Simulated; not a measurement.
We consider rock-salt BaTe, described by PBE (PAW).

A relaxed, unreconstructed slab of the (100) face has 8 atoms, two equal faces of 24.944 Å² each and an energy of -51731.7967 eV. A bulk cell of 4 atoms with the same orientation and in-plane k mesh has -25866.2768 eV. Energies are extrapolated to zero smearing.

Run with plane-wave cutoff 500 eV, 6×6×1 k mesh (along the axes of the cell as run), gaussian smearing 0.02 eV, scalar-relativistic PAW data made under PBE.

Worked out: γ = (E_slab − N E_bulk per atom)/2A = [-51731.7967 − 8 × (-25866.2768/4)]/(2 × 24.944) = 0.0152 eV/Å². With 16.022 J/m² per eV/Å² this is 0.24 J/m², or 0.38 eV per surface cell and face.
